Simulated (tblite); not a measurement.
Compound: C2HClFS (charge -1).
SMILES with atom numbers: `[F:1]/[C:2]([Cl:3])=[CH:4]\[S-:5]` (hydrogens: H6 on C4)
Bond orders are those of one Lewis drawing.

Computed with GFN2-xTB (tblite), gas phase: Langevin dynamics at 600 K from the optimised GFN2-xTB geometry, time step 0.5 fs, friction 0.01 fs⁻¹, 2000 steps.

Start geometry:
```
atom  x, y, z in Å
F1      0.670    1.677   -0.062
C2      0.532    0.326   -0.012
Cl3     2.108   -0.446    0.027
C4     -0.613   -0.366    0.006
S5     -2.185    0.260   -0.026
H6     -0.510   -1.448    0.046
```

The statistics below take the 31 frames saved every 25 fs from 250 to 1000 fs; their kinetic temperature (all 3N coordinates) averages 563 K.

Question: Give the mean, spread and extremes of the bond lengths.

Answer: 
```csv
bond,start (Å),mean (Å),standard deviation (Å),shortest (Å),longest (Å)
F1–C2,1.359,1.373,0.047,1.268,1.491
C2–Cl3,1.755,1.777,0.064,1.641,1.883
C2=C4,1.338,1.345,0.025,1.306,1.391
C4–S5,1.693,1.698,0.041,1.625,1.785
C4–H6,1.087,1.100,0.048,1.019,1.195
```

Question: Give the same statistics for bond angles, one of each kind.

Answer: 
| angle | start (°) | mean (°) | standard deviation (°) | smallest (°) | largest (°) |
| --- | --- | --- | --- | --- | --- |
| F1–C2–Cl3 | 110.3 | 109.6 | 4.6 | 99.6 | 121.5 |
| F1–C2–C4 | 127.0 | 125.8 | 5.6 | 111.7 | 137.1 |
| Cl3–C2–C4 | 122.7 | 121.6 | 4.5 | 112.3 | 129.1 |
| C2–C4–S5 | 127.1 | 126.5 | 5.0 | 115.6 | 136.1 |
| C2–C4–H6 | 115.7 | 114.6 | 5.8 | 105.5 | 128.4 |
| S5–C4–H6 | 117.2 | 117.7 | 5.2 | 110.5 | 130.9 |

Question: How far does each atom move about its mean position (frames aligned on the start, all atoms weighted alike), and what rms force does it feel?

Answer: 
```tsv
atom	rms displacement (Å)	rms force (eV/Å)
F1	0.12	1.54
C2	0.13	1.90
Cl3	0.16	1.06
C4	0.08	2.17
S5	0.15	1.17
H6	0.13	1.48
```

The displacements run from 0.08 to 0.16 Å.

The run is classical and short, so these are rough statistics of one trajectory.

The cost below is that of the whole dynamics run. Hardware: an Intel Xeon Platinum 8488C with one thread, no GPU (shared host). Cost: 6.4 s of wall time, 0.18 GiB resident at most.
